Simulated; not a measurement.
Pulling on the C1–N2 bond in CN (multiplicity 2 held). Energies count from the point at 1.162 Å.


Signs of static correlation in 6-31G, from runs.

```csv
R (Å),T1 of restricted CCSD,⟨S²⟩ of UHF,largest double amplitude of restricted CCSD
0.930,0.041,0.799,0.070
1.046,0.052,0.900,0.092
1.162,0.055,1.225,0.115
1.278,0.051,1.678,0.138
1.395,0.038,?,0.159
1.569,0.072,2.379,0.193
1.743,0.089,2.172,?
2.034,0.214,2.725,0.292
2.324,0.326,2.748,0.601
2.673,0.337,2.754,1.191
3.138,0.363,2.756,1.648
3.719,0.379,2.755,1.882
4.649,0.383,2.757,1.969
```

Problem. Fill in the missing entries.

Solution. 
- 1.395, ⟨S²⟩ of UHF: 2.039
- 1.743, largest double amplitude of restricted CCSD: 0.238

Doubts at one or more of the structures used: T1 above 0.05 (RO-CCSD(T)/6-31G, U-CCSD(T)/6-31G); a restricted determinant that unrestricted orbitals would lower (RO-CCSD(T)/6-31G); other coupled-cluster roots lie near (RO-CCSD(T)/6-31G); a spin-contaminated determinant (U-CCSD(T)/6-31G); the program's own flag: large difference (U-CCSD(T)/6-31G); the program's own flag: large difference, lower state (U-CCSD(T)/6-31G); the program's own flag: lower state (U-CCSD(T)/6-31G).
